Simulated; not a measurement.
# Molecular dynamics of H₁₀Si₃

Input file:

```yaml
crystal:
  periodic: [false, false, false]
  atoms:
    - { symbol: Si, position_ang: [0.096082, -0.247273, 0.0867] }
    - { symbol: H, position_ang: [-1.137712, -0.405981, 1.268316] }
    - { symbol: H, position_ang: [1.522362, -0.2556, -0.463525] }
    - { symbol: H, position_ang: [-0.11491, 1.234626, 0.212882] }
    - { symbol: Si, position_ang: [-1.212204, -1.679735, -1.211818] }
    - { symbol: H, position_ang: [-1.780596, -2.7109, -0.297645] }
    - { symbol: H, position_ang: [-2.329056, -0.941874, -1.864429] }
    - { symbol: H, position_ang: [-0.397155, -2.346331, -2.266134] }
    - { symbol: Si, position_ang: [1.261074, -2.195388, 1.40106] }
    - { symbol: H, position_ang: [0.641933, -3.157683, 2.363776] }
    - { symbol: H, position_ang: [1.677385, -2.924323, 0.169417] }
    - { symbol: H, position_ang: [2.454189, -1.562975, 2.028336] }
    - { symbol: H, position_ang: [-0.198393, -1.000561, 1.502467] }
basis:
  gaussian: { orbitals: "6-31G*" }
hamiltonian:
  xc: pbe0
  dispersion: d4
md:
  timestep: 0.5
  n_steps: 193
  ensemble: nve
  temperature: 100.0
  initial_velocities: maxwell_boltzmann
  seed: 9335
```

Run as:

```bash
$ dft run input.yaml --threads 1 --pin off --max-ram 2048MiB --backend cpu --events-out ev --progress --plain --runs-dir out
```

It starts at the highest image of a converged band. Of that band: Neighbouring images differ by up to 3.3 eV, so the band resolves the path poorly. A vibrational analysis at the climbing image gives one clearly imaginary mode, 1732i cm⁻¹: a first-order saddle point.

Output, in part (step lines, the closing report, with atoms numbered from 0):

```
md step     0: t =     0.00 fs  T =   100.0 K  F+E_penalty+E_count = -23779.90427269 eV  E_kin = 0.142186 eV  conserved = -23779.76208669 eV  (23 SCF iters)
md step     1: t =     0.50 fs  T =    97.9 K  F+E_penalty+E_count = -23779.90132227 eV  E_kin = 0.139259 eV  conserved = -23779.76206303 eV  (22 SCF iters)
md step     2: t =     1.00 fs  T =    92.0 K  F+E_penalty+E_count = -23779.89280726 eV  E_kin = 0.130825 eV  conserved = -23779.76198273 eV  (22 SCF iters)
md step     3: t =     1.50 fs  T =    83.1 K  F+E_penalty+E_count = -23779.88002163 eV  E_kin = 0.118164 eV  conserved = -23779.76185789 eV  (22 SCF iters)
md step     4: t =     2.00 fs  T =    72.6 K  F+E_penalty+E_count = -23779.86495731 eV  E_kin = 0.103248 eV  conserved = -23779.76170957 eV  (22 SCF iters)
md step     5: t =     2.50 fs  T =    62.2 K  F+E_penalty+E_count = -23779.84996846 eV  E_kin = 0.088404 eV  conserved = -23779.76156476 eV  (23 SCF iters)
md step     6: t =     3.00 fs  T =    53.4 K  F+E_penalty+E_count = -23779.83734870 eV  E_kin = 0.075898 eV  conserved = -23779.76145072 eV  (22 SCF iters)
md step     7: t =     3.50 fs  T =    47.5 K  F+E_penalty+E_count = -23779.82890345 eV  E_kin = 0.067515 eV  conserved = -23779.76138880 eV  (22 SCF iters)
[... lines left out ...]
Total energy: -23782.41267728 eV, -873.9875455918 hartree
Atom 0 at     0.506091    -0.408898    -0.241937 Å, force     1.134488    -0.372186     0.899301 eV/Å
Atom 1 at    -9.588960    -0.642203     7.247891 Å, force    -0.050837     0.401060    -0.013653 eV/Å
Atom 2 at     1.612713    -0.405646    -1.255645 Å, force    -0.037263    -0.174977     0.039488 eV/Å
Atom 3 at     0.420370     1.052811     0.022049 Å, force    -0.346120    -0.012771     0.404567 eV/Å
Atom 4 at    -1.205479    -1.585137    -1.219088 Å, force    -0.297651    -0.651118    -0.406587 eV/Å
Atom 5 at    -1.446563    -2.726326    -0.272567 Å, force    -0.147598     0.089271    -0.190166 eV/Å
Atom 6 at    -2.523095    -1.007082    -1.637451 Å, force     0.202271     0.136167     0.195618 eV/Å
Atom 7 at    -0.562180    -2.152555    -2.453685 Å, force    -0.185693    -0.011992     0.140416 eV/Å
Atom 8 at     1.458093    -2.152358     1.351927 Å, force    -0.522053     1.184242    -1.086459 eV/Å
Atom 9 at     0.604114    -3.047361     2.181344 Å, force    -0.220159     0.267815    -0.005936 eV/Å
Atom 10 at     1.814692    -2.930927     0.128751 Å, force     0.454119    -0.287433     0.296558 eV/Å
Atom 11 at     2.590365    -1.649886     2.198324 Å, force    -0.034355    -0.167023    -0.286790 eV/Å
Atom 12 at    -9.683846     0.106180     7.222447 Å, force     0.050850    -0.401057     0.013643 eV/Å
Dipole moment:    -0.050216     0.048740     0.108947 e Å
```

The steps, from the saved trajectory:

| time (fs) | T (K) | potential energy less start (eV) | conserved less start (meV/atom) |
| --- | --- | --- | --- |
| 0 | 100 | 0.000 | 0.00 |
| 3 | 53 | 0.067 | 0.05 |
| 6 | 63 | 0.053 | 0.02 |
| 9 | 62 | 0.054 | 0.03 |
| 12 | 102 | -0.002 | 0.09 |
| 15 | 441 | -0.486 | -0.04 |
| 18 | 836 | -1.045 | 0.10 |
| 21 | 1434 | -1.896 | -0.01 |
| 24 | 1904 | -2.571 | -0.43 |
| 27 | 2053 | -2.784 | -0.48 |
| 30 | 2027 | -2.738 | 0.10 |
| 33 | 2048 | -2.771 | -0.02 |
| 36 | 2084 | -2.823 | -0.14 |
| 39 | 2016 | -2.726 | -0.15 |
| 42 | 1888 | -2.544 | -0.08 |
| 45 | 1771 | -2.373 | 0.14 |
| 48 | 1757 | -2.361 | -0.36 |
| 51 | 1733 | -2.326 | -0.30 |
| 54 | 1624 | -2.166 | -0.01 |
| 57 | 1609 | -2.142 | 0.24 |
| 60 | 1704 | -2.279 | 0.13 |
| 63 | 1903 | -2.570 | -0.47 |
| 66 | 2038 | -2.762 | -0.44 |
| 69 | 1971 | -2.659 | 0.05 |
| 72 | 1945 | -2.619 | 0.40 |
| 75 | 1975 | -2.665 | 0.08 |
| 78 | 2029 | -2.749 | -0.46 |
| 81 | 2009 | -2.720 | -0.50 |
| 84 | 1805 | -2.423 | 0.12 |
| 87 | 1728 | -2.310 | 0.39 |
| 90 | 1742 | -2.334 | 0.03 |
| 93 | 1797 | -2.418 | -0.37 |
| 96 | 1839 | -2.479 | -0.50 |

All steps were run. The conserved energy stayed within 0.51 meV per atom of its start (net change -0.43 meV per atom), so the integration is sound. The kinetic energy rose, since the run started high on the potential surface and went downhill. It ends in pieces (H2 + H8Si3), so much of that is their flight and rotation, not heat. A run of 0.097 ps of so small a system gives no equilibrium averages. The orbitals stay closed-shell, which can raise the energy where a bond breaks towards radicals; this wasn't checked here.

Between its relaxed ends the band would form Si1–Si9, H2–H13 and break Si1–H2, Si9–H13. These pairs go: Si1–Si9 2.62 → 2.55 Å, H2–H13 1.14 → 0.75 Å, Si1–H2 1.72 → 12.57 Å, Si9–H13 1.89 → 12.79 Å. In the last frame they stand as after the step (other bonds may differ from the relaxed reactants and products). Also parted: Si1–H13 1.63 → 12.64 Å. It ends as H2 + H8Si3. Pairs count as bonded within 1.25 times the sum of covalent radii (0.12 Å more for H–H).

Last frame:

```xyz
13
Properties=species:S:1:pos:R:3
Si 0.506 -0.409 -0.242
H -9.589 -0.642 7.248
H 1.613 -0.406 -1.256
H 0.420 1.053 0.022
Si -1.206 -1.585 -1.219
H -1.447 -2.726 -0.273
H -2.523 -1.007 -1.637
H -0.562 -2.153 -2.454
Si 1.458 -2.152 1.352
H 0.604 -3.047 2.181
H 1.815 -2.931 0.129
H 2.590 -1.650 2.198
H -9.684 0.106 7.222
```

Time of the run: 11 min on 1 thread of Intel(R) Xeon(R) Platinum 8488C (Sapphire Rapids), on a shared host, peak memory 0.2 GiB.
